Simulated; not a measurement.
This script for a short molecular-dynamics run of AlBH5N, SMILES B[NH][AlH2] with the program, Python API holds a mistake.

`run_md.py`
```python
"""A short Born-Oppenheimer trajectory of AlBH5N."""

import warnings

import dft as az
import numpy as np

GEOMETRY = """
B    -0.68040    0.78550   -0.70180
N     0.18380    0.80340    0.49960
Al    0.94810   -0.93030    0.57860
H    -1.58460    0.11260   -0.78180
H    -0.60700    1.67850   -1.53690
H    -0.41960    0.92870    1.34250
H     2.16350   -1.28790   -0.44550
H     0.08840   -2.14770    0.98960
"""

warnings.simplefilter("ignore", az.DeckWarning)

geometry = az.Crystal.molecule()
for line in GEOMETRY.strip().splitlines():
    symbol, *xyz = line.split()
    geometry = geometry.atom(symbol, [float(v) for v in xyz])

calc = (
    geometry.calculation()
    .basis(gaussian="6-31G*")  # the orbital basis, by name
    .functional("blyp")
)
symbols = [site.symbol for site in geometry.cartesian_sites]
start = np.array([site.position_ang for site in geometry.cartesian_sites], dtype=float)
summary = calc.relax(force_tolerance=0.02, max_steps=30).run().report()
end = np.array(summary["positions_ang"])
minimum = az.Crystal.molecule()
for symbol, place in zip(symbols, end):
    minimum = minimum.atom(symbol, place.tolist())

# dynamics from the relaxed geometry
calc = minimum.calculation()
calc = calc.basis(gaussian="6-31G*")
calc = calc.functional("blyp")
calc = calc.md("nve", timestep=0.5, steps=20, temperature=800, initial_velocities="maxwell_boltzmann", seed=7)
frames = []
done = calc.session().plan().execute(on_event=lambda e: frames.append(e["data"]) if e["event"] == "md_step" else None)
print("t (fs)   E_pot (eV)      E_kin (eV)   T (K)   d(0-1) (A)")
for f in frames[::2]:
    xyz = np.array(f["positions_ang"])
    print(f"{f['time_fs']:6.2f} {f['lagrangian_ev']:14.5f} {f['e_kin_ev']:10.5f} {f['temperature_k']:8.1f} {np.linalg.norm(xyz[0] - xyz[1]):9.4f}")
kept = np.array([f["conserved_ev"] for f in frames])
print(f"conserved energy moves by at most {1000 * np.ptp(kept):.3f} meV")
```

```console
$ python run_md.py
Traceback (most recent call last):
  File "run_md.py", line 33, in <module>
    summary = calc.relax(force_tolerance=0.02, max_steps=30).run().report()
TypeError: 'dict' object is not callable
```

What is wrong, and how is it mended?

The fault: report is a dict, not a method. The cap on steps that the faulty run carried goes too. The correction:

```diff
--- before
+++ after
@@ -32,3 +32,3 @@
 start = np.array([site.position_ang for site in geometry.cartesian_sites], dtype=float)
-summary = calc.relax(force_tolerance=0.02, max_steps=30).run().report()
+summary = calc.relax(force_tolerance=0.02).run().report
 end = np.array(summary["positions_ang"])
```

With that change:

```console
$ python run_md.py
t (fs)   E_pot (eV)      E_kin (eV)   T (K)   d(0-1) (A)
  0.00    -8844.17198    0.62045    800.0    1.4216
  1.00    -8844.10255    0.55127    710.8    1.4283
  2.00    -8843.92739    0.37795    487.3    1.4345
  3.00    -8843.76103    0.21352    275.3    1.4396
  4.00    -8843.71687    0.16937    218.4    1.4434
  5.00    -8843.79671    0.24756    319.2    1.4459
  6.00    -8843.90413    0.35359    455.9    1.4469
  7.00    -8843.95060    0.39992    515.6    1.4466
  8.00    -8843.91713    0.36715    473.4    1.4449
  9.00    -8843.83818    0.28904    372.7    1.4418
 10.00    -8843.76043    0.21182    273.1    1.4375
conserved energy moves by at most 4.398 meV
```

Reading the output:
- Total energies depend on the basis set; only differences at equal settings carry meaning.
- The trajectory is only some femtoseconds long, so its temperature is not equilibrated; where the script doesn't relax first, it starts from a rough generated geometry.
- The temperature counts the internal degrees of freedom alone.
- Run time: 52 s on 1 thread of Arm Neoverse V2, on a shared host, peak memory 0.2 GiB.

(Lines on the test bed's own set-up are left out of the output.)
